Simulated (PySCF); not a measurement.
# doublet CH3BO+ at 6 levels

Wanted: a comparison of 6 runs (U-r2SCAN/def2-TZVP, U-revPBE/def2-TZVP, UBLYP/def2-TZVP, UPBE/def2-TZVP, UTPSS/def2-TZVP, UCCSD(T)/def2-TZVP) of doublet CH3BO+. 

The results are computed with PySCF 2.14.0.

1 further run of the same task is left out (set aside as unsound or not needed).

**1. The system as given**

CH3BO+ has 6 atoms, charge +1, and is taken as a doublet. As SMILES of the parent species, `[BH3-]C#[O+]`. The coordinates come from a GFN2-xTB relaxation. That shape belongs to the parent species and isn't relaxed for this state.

Bond lengths: B1–C2 1.473 Å, C2–O3 1.142 Å, B1–H4 1.186 Å, B1–H5 1.187 Å, B1–H6 1.188 Å. Angles: B1–C2–O3 178.8°, C2–B1–H4 107.2°, C2–B1–H5 106.3°, C2–B1–H6 105.3°, H4–B1–H5 112.5°, H4–B1–H6 112.5°, H5–B1–H6 112.4°.

**2. A single-point energy at U-r2SCAN/def2-TZVP (run 1)**

Contents of run.py:

```python
from pyscf import gto, dft

mol = gto.Mole()
mol.atom = '''
B     -0.506106     0.747443    -0.364660
C      0.911113    -1.415707     0.664371
O      2.042888    -3.063681     1.478427
H     -2.685698     0.285745    -0.123172
H      0.099664     0.931937    -2.516340
H      0.138120     2.514243     0.861375
'''
mol.unit = 'bohr'
mol.spin = 1
mol.charge = 1
mol.max_memory = 1860
mol.basis = 'def2-tzvp'
mol.verbose = 4
mol.build()

mf = dft.UKS(mol)
mf.xc = 'r2scan'
mf.conv_tol = 1e-10
mf.grids.level = 5
mf.kernel()
if not mf.converged:
    mf = mf.newton().run(mf.mo_coeff, mf.mo_occ)

e_final = mf.e_tot
print('Final energy', e_final)
```

Started as:

```
OMP_NUM_THREADS=1 python run.py
```

Output:

```text
PySCF version 2.14.0

[... 57 lines left out ...]
WARN: beta  nocc = 10  HOMO -0.399426958018587 >= LUMO -0.399293300897601
[... 74 lines left out ...]
converged SCF energy = -139.495824233182  <S^2> = 0.7625517  2S+1 = 2.0125126
Final energy -139.49582423318222
```

Wall time 2 min (1 thread of Arm Neoverse V1, shared host); peak memory 0.65 GiB.

**3. A single-point energy at U-revPBE/def2-TZVP (run 2)**

Contents of run.py:

```python
from pyscf import gto, dft

mol = gto.M(
    atom='''
B     -0.506106     0.747443    -0.364660
C      0.911113    -1.415707     0.664371
O      2.042888    -3.063681     1.478427
H     -2.685698     0.285745    -0.123172
H      0.099664     0.931937    -2.516340
H      0.138120     2.514243     0.861375
''',
    unit='bohr',
    max_memory=1860,
    charge=1,
    verbose=3,
    basis='def2-tzvp',
    spin=1,
)

ks = dft.UKS(mol, xc='revpbe')
ks.grids.level = 5
ks.conv_tol = 1e-10
ks.kernel()
if not ks.converged:
    ks = ks.newton().run(ks.mo_coeff, ks.mo_occ)

etot = ks.e_tot
print('E(%s) = %.9f' % ('REVPBE', etot))
```

Started as:

```
OMP_NUM_THREADS=1 python run.py
```

Output:

```text
WARN: HOMO -0.38774901862794 >= LUMO -0.387749018627941

WARN: HOMO -0.581903805301257 >= LUMO -0.581485343297289

converged SCF energy = -139.543145192398  <S^2> = 0.75581878  2S+1 = 2.0058103
E(REVPBE) = -139.543145192
```

It took 52 s on 1 thread of Arm Neoverse V1, shared host; peak memory 0.59 GiB.

Runs 3 to 4 aren't shown in full; the table further down has their settings and results.

**4. A single-point energy at UTPSS/def2-TZVP (run 5)**

Contents of job.py:

```python
from pyscf import gto, dft

mol = gto.M(
    atom='''
B       -0.267820       0.395530      -0.192970
C        0.482140      -0.749160       0.351570
O        1.081050      -1.621230       0.782350
H       -1.421210       0.151210      -0.065180
H        0.052740       0.493160      -1.331590
H        0.073090       1.330480       0.455820
''',
    basis='def2-tzvp',
    charge=1,
    spin=1,
    max_memory=1860,
    verbose=4,
)

mf = dft.UKS(mol, xc='tpss')
mf.grids.level = 5
mf.conv_tol = 1e-10
mf.kernel()
if not mf.converged:
    mf = mf.newton().run(mf.mo_coeff, mf.mo_occ)

e_tot = mf.e_tot
print('Final energy', e_tot)
```

Started as:

```
OMP_NUM_THREADS=1 python job.py
```

Output:

```text
PySCF version 2.14.0

[... 55 lines left out ...]
WARN: beta  nocc = 10  HOMO -0.394296122613191 >= LUMO -0.394136060605534
[... 78 lines left out ...]
converged SCF energy = -139.607146432418  <S^2> = 0.75904331  2S+1 = 2.009023
Final energy -139.6071464324183
```

It took 2.1 min on 1 thread of Arm Neoverse V1, shared host; peak memory 0.65 GiB.

**5. The energy at UCCSD(T)/def2-TZVP (run 6)**

Contents of input.py:

```python
from pyscf import gto, scf, cc

system = gto.Mole()
system.atom = '''
B   -0.267820   0.395530  -0.192970
C    0.482140  -0.749160   0.351570
O    1.081050  -1.621230   0.782350
H   -1.421210   0.151210  -0.065180
H    0.052740   0.493160  -1.331590
H    0.073090   1.330480   0.455820
'''
system.basis = 'def2-tzvp'
system.verbose = 3
system.charge = 1
system.max_memory = 1860
system.spin = 1
system.build()

calc0 = scf.UHF(system)
calc0.conv_tol = 1e-10
calc0.kernel()
if not calc0.converged:
    calc0 = calc0.newton().run(calc0.mo_coeff, calc0.mo_occ)

mycc = cc.CCSD(calc0, frozen=3)
mycc.kernel()
e_t = mycc.ccsd_t()
etot = mycc.e_tot + e_t
print('Final energy', etot)
```

Started as:

```
OMP_NUM_THREADS=1 python input.py
```

Output:

```text
converged SCF energy = -138.767551683561  <S^2> = 0.79378946  2S+1 = 2.0433203
E(UCCSD) = -139.2531689710194  E_corr = -0.4856172874584415
UCCSD(T) correction = -0.0232673596221739
Final energy -139.27643633064162
```

Wall time 6.3 min (1 thread of Arm Neoverse V1, shared host); peak memory 6.1 GiB.

**6. All runs side by side**

| run | level | integration grid | frozen core orbitals | energy (Eh) | HOMO energy (eV) | LUMO energy (eV) | ⟨S²⟩ | wall time |
| --- | --- | --- | --- | --- | --- | --- | --- | --- |
| 1 | U-r2SCAN/def2-TZVP | 5 | – | -139.495824 | -16.19 | -15.58 | 0.763 | 2 min |
| 2 | U-revPBE/def2-TZVP | 5 | – | -139.543145 | -15.88 | -15.75 | 0.756 | 52 s |
| 3 | UBLYP/def2-TZVP | 5 | – | -139.546687 | -15.81 | -15.74 | 0.756 | 65 s |
| 4 | UPBE/def2-TZVP | 5 | – | -139.406124 | -15.91 | -15.79 | 0.756 | 65 s |
| 5 | UTPSS/def2-TZVP | 5 | – | -139.607146 | -16.03 | -15.67 | 0.759 | 2.1 min |
| 6 | UCCSD(T)/def2-TZVP | – | 3 | -139.276436 | -20.37 | -10.22 | 0.794 | 6.3 min |

**7. What came out**

| quantity | value |
| --- | --- |
| run 6: total energy | -139.27644 Eh |
| run 6: HOMO energy (Hartree–Fock orbitals) (highest over α and β) | -20.37 eV |
| run 6: LUMO energy (Hartree–Fock orbitals) (lowest over α and β) | -10.22 eV |
| run 6: correlation energy (3 core orbitals frozen) | -508.9 mEh |
| run 6: (T) correction | -23.27 mEh |
| run 6: ⟨S²⟩ of the reference determinant | 0.794 |
| run 6: T1 diagnostic | 0.035 |

Totals of different functionals can't be ranked against each other. All runs together took 13 min, the longest 6.3 min.
